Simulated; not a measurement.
`S=COC=S`, 7 atoms. The species carries charge 0 and has multiplicity 1. All runs use 2 threads of an AMD EPYC 7B13 on a shared host. Correlated methods freeze the cores.

Question: How many basis functions does each run have, and how long does it take? RKS r2SCAN-D4/def2-TZVPP energy and forces; RKS ωB97X-V/def2-TZVPP energy; RKS B2PLYP (frozen core)/def2-TZVPP energy; RKS PBE0-D4/def2-SVP energy; RHF-MP2/def2-QZVPP energy; RHF-CCSD(T)/def2-TZVPP energy; direct RPA on PBE orbitals/def2-TZVPP energy; RKS PBE-QIDH (frozen core)/def2-TZVPP energy; RKS PBE0-D4/def2-QZVPP energy; RHF-CCSD(T)/def2-SVP energy; RKS PBE0-D4/def2-TZVP relaxation (6 steps); RKS PBE0-D4/def2-TZVP frequencies. (Estimate.)

Answer: Computed: Other jobs shared the machine, so times are rough.

```tsv
level	job	functions	wall time	peak host memory (GiB)
RKS PBE0-D4/def2-SVP	energy	88	1.3 s	0.18
RHF-CCSD(T)/def2-SVP	energy	88	3.8 s	0.29
RKS r2SCAN-D4/def2-TZVPP	energy and forces	205	4.9 s	0.28
direct RPA on PBE orbitals/def2-TZVPP	energy	205	5.5 s	0.4
RKS B2PLYP (frozen core)/def2-TZVPP	energy	205	7 s	0.47
RKS PBE-QIDH (frozen core)/def2-TZVPP	energy	205	7.5 s	0.47
RKS ωB97X-V/def2-TZVPP	energy	205	8 s	0.56
RKS PBE0-D4/def2-QZVPP	energy	371	9.5 s	1.1
RHF-MP2/def2-QZVPP	energy	371	22 s	1.6
RKS PBE0-D4/def2-TZVP	relaxation (6 steps)	179	29 s	0.45
RHF-CCSD(T)/def2-TZVPP	energy	205	85 s	2.6
RKS PBE0-D4/def2-TZVP	frequencies	179	2.4 min	0.44
```
